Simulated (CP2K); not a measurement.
# H2MgO2 (SMILES [OH][Mg][OH]): a first try and a second

Wanted: energy and forces of H2MgO2, PM3.

The results are computed with CP2K 2026.2.

## Step 1: The molecule

The species is H2MgO2 (5 atoms), typed as a singlet with charge 0. SMILES: `[OH][Mg][OH]`. The shape comes from GFN2-xTB, which is rough for such elements, and wasn't checked as a minimum.

Bond lengths: O1–Mg2 1.722 Å, Mg2–O3 1.724 Å, O1–H4 0.953 Å, O3–H5 0.952 Å. Angles: O1–Mg2–O3 132.6°, Mg2–O1–H4 128.2°, Mg2–O3–H5 127.5°.

## Step 2: First attempt

Contents of gas.inp:

```
&FORCE_EVAL
  METHOD QS
  &DFT
    CHARGE 0
    MULTIPLICITY 1
    &QS
      METHOD GFN2
      EPS_DEFAULT 1.0E-10
      &SE
        &COULOMB
          CUTOFF [angstrom] 50
          RC_RANGE [angstrom] 0
        &END COULOMB
        &EXCHANGE
          CUTOFF [angstrom] 50
          RC_RANGE [angstrom] 0
        &END EXCHANGE
      &END SE
    &END QS
    # no periodic images
    &POISSON
      PERIODIC NONE
      POISSON_SOLVER ANALYTIC
    &END POISSON
    # self-consistent field
    &SCF
      SCF_GUESS ATOMIC
      EPS_SCF 1.0E-06
      MAX_SCF 150
      ADDED_MOS 2
      &DIAGONALIZATION
        ALGORITHM STANDARD
      &END DIAGONALIZATION
      &MIXING
        METHOD DIRECT_P_MIXING
        ALPHA 0.4
      &END MIXING
    &END SCF
    &PRINT
      &MOMENTS
        PERIODIC F
        REFERENCE COM
        MAX_MOMENT 1
      &END MOMENTS
      &MO ON
        ENERGIES T
        OCCUPATION_NUMBERS T
        NDIGITS 6
        &EACH
          QS_SCF 0
        &END EACH
        ADD_LAST NUMERIC
      &END MO
      &HIRSHFELD OFF
      &END HIRSHFELD
    &END PRINT
  &END DFT
  # atoms, cell and kinds
  &SUBSYS
    # box in angstrom
    &CELL
      ABC [angstrom] 13.4 11.7 11.3
      PERIODIC NONE
    &END CELL
    &COORD
      UNIT bohr
      O     -2.7164246    -0.5308619    -1.1790190
      Mg     0.1279156    -1.7344284    -0.1528033
      O      2.7845681    -0.3355209     1.1124062
      H     -3.2770686     1.1795859    -1.1495771
      H      3.0809906     1.4212063     1.3689932
    &END COORD
    &TOPOLOGY
      &CENTER_COORDINATES
      &END CENTER_COORDINATES
    &END TOPOLOGY
  &END SUBSYS
  &PRINT
    &FORCES ON
    &END FORCES
  &END PRINT
&END FORCE_EVAL

&GLOBAL
  PROJECT gas
  RUN_TYPE ENERGY_FORCE
  PRINT_LEVEL MEDIUM
&END GLOBAL
```

Launch:

```sh
$ OMP_NUM_THREADS=1 cp2k.psmp gas.inp > gas.out
```

The program printed:

```text
*******************************************************************************
 *   ___                                                                       *
 *  /   \                                                                      *
 * [ABORT]                                                                     *
 *  \___/                   invalid value for enumeration:GFN2                 *
 *    |                                                                        *
 *  O/|                                                                        *
 * /| |                                                                        *
 * / \                                     input/input_enumeration_types.F:215 *
 *******************************************************************************

 ===== Routine Calling Stack =====

            6 val_create_parsing
            5 section_vals_parse
            4 section_vals_parse
            3 section_vals_parse
            2 section_vals_parse
            1 read_input
```

It took 0.97 s on 1 thread of Intel Xeon Platinum 8375C at 2.90GHz (Ice Lake), shared host; peak memory 0.16 GiB.

## Step 3: Reading the log

The program refused the input.

The telling line is `\___/                   invalid value for enumeration:GFN2`. The cause is that the keyword for the method is given a word that it doesn't take.

## Step 4: Try two

Contents of mol.inp:

```
&GLOBAL
 PROJECT_NAME mol
 RUN_TYPE ENERGY_FORCE
 PRINT_LEVEL MEDIUM
&END GLOBAL

&FORCE_EVAL
 METHOD QUICKSTEP
 &DFT
  ! Quickstep
  &QS
   METHOD PM3
   EPS_DEFAULT 1.0E-10
   &SE
    &COULOMB
     CUTOFF [angstrom] 50
     RC_RANGE [angstrom] 0
    &END COULOMB
    &EXCHANGE
     CUTOFF [angstrom] 50
     RC_RANGE [angstrom] 0
    &END EXCHANGE
   &END SE
  &END QS
  &POISSON
   PERIODIC NONE
   POISSON_SOLVER ANALYTIC
  &END POISSON
  &SCF
   SCF_GUESS ATOMIC
   EPS_SCF 1.0E-06
   MAX_SCF 150
   ADDED_MOS 2
   &DIAGONALIZATION
    ALGORITHM STANDARD
   &END DIAGONALIZATION
   &MIXING
    METHOD DIRECT_P_MIXING
    ALPHA 0.4
   &END MIXING
  &END SCF
  &PRINT
   &MOMENTS
    PERIODIC F
    REFERENCE COM
    MAX_MOMENT 1
   &END MOMENTS
   &MO ON
    ENERGIES T
    OCCUPATION_NUMBERS T
    NDIGITS 6
    &EACH
     QS_SCF 0
    &END EACH
    ADD_LAST NUMERIC
   &END MO
   &HIRSHFELD OFF
   &END HIRSHFELD
  &END PRINT
 &END DFT
 &SUBSYS
  &CELL
   ABC 13.4 11.7 11.3
   PERIODIC NONE
  &END CELL
  &COORD
   UNIT bohr
   O     -2.7164246    -0.5308619    -1.1790190
   Mg     0.1279156    -1.7344284    -0.1528033
   O      2.7845681    -0.3355209     1.1124062
   H     -3.2770686     1.1795859    -1.1495771
   H      3.0809906     1.4212063     1.3689932
  &END COORD
  &TOPOLOGY
   &CENTER_COORDINATES
   &END CENTER_COORDINATES
  &END TOPOLOGY
 &END SUBSYS
 ! extra output
 &PRINT
  &FORCES ON
  &END FORCES
 &END PRINT
&END FORCE_EVAL
```

Launch:

```sh
$ OMP_NUM_THREADS=1 cp2k.psmp -i mol.inp -o mol.out
```

The program printed:

```text
CP2K| version string:                                       CP2K version 2026.2
 CP2K| Input file name                                                   mol.inp

 GLOBAL| Basis set file name                                           BASIS_SET
 GLOBAL| Potential file name                                           POTENTIAL
 GLOBAL| Coordinate file name                                      __STD_INPUT__
 GLOBAL| Method name                                                        CP2K
 GLOBAL| Project name                                                        mol
 GLOBAL| Run type                                                   ENERGY_FORCE
 GLOBAL| FFT library                                                       FFTW3
 GLOBAL| Diagonalization library                                       ScaLAPACK
 GLOBAL| Global print level                                               MEDIUM
 GLOBAL| Total number of message passing processes                             1
 GLOBAL| Number of threads for this process                                    1
 GLOBAL| CPU model name            Intel(R) Xeon(R) Platinum 8375C CPU @ 2.90GHz

[... 138 lines left out ...]
  Step     Update method      Time    Convergence         Total energy    Change
[... 19 lines left out ...]
  *** SCF run converged in    17 steps ***
[... 6 lines left out ...]
  Total energy [eV]:                                         -643.85775923192682
[... 2 lines left out ...]
  Heat of formation [kcal/mol]:                              -121.56892190595954
[... 23 lines left out ...]
 SE_DIPOLE| Dipole type                                             non-periodic
 SE_DIPOLE| Moment [a.u.]          -0.00351916       0.14602928       0.02366731
 SE_DIPOLE| Moment [Debye]         -0.00894482       0.37116937       0.06015631
 SE_DIPOLE| Derivative [a.u.]       0.00000000       0.00000000       0.00000000
[... 44 lines left out ...]
 -------------------------------------------------------------------------------
```

Wall time 0.93 s (1 thread of Intel Xeon Platinum 8375C at 2.90GHz (Ice Lake), shared host); peak memory 0.18 GiB.

## Step 5: Results

At PM3:

| quantity | value |
| --- | --- |
| total energy | -23.66134 Eh |
| dipole moment | 0.38 D |
| HOMO energy | -10.64 eV |
| LUMO energy | -1.37 eV |
| HOMO–LUMO gap | 9.27 eV |
| heat of formation | -121.6 kcal/mol |
| largest force on an atom | 4.485 eV/Å |

**Reading.** Mulliken charges run from -0.56 on O1 to +0.72 on Mg2. The largest force is 4.48 eV/Å: the shape isn't a stationary point for this species at this level.
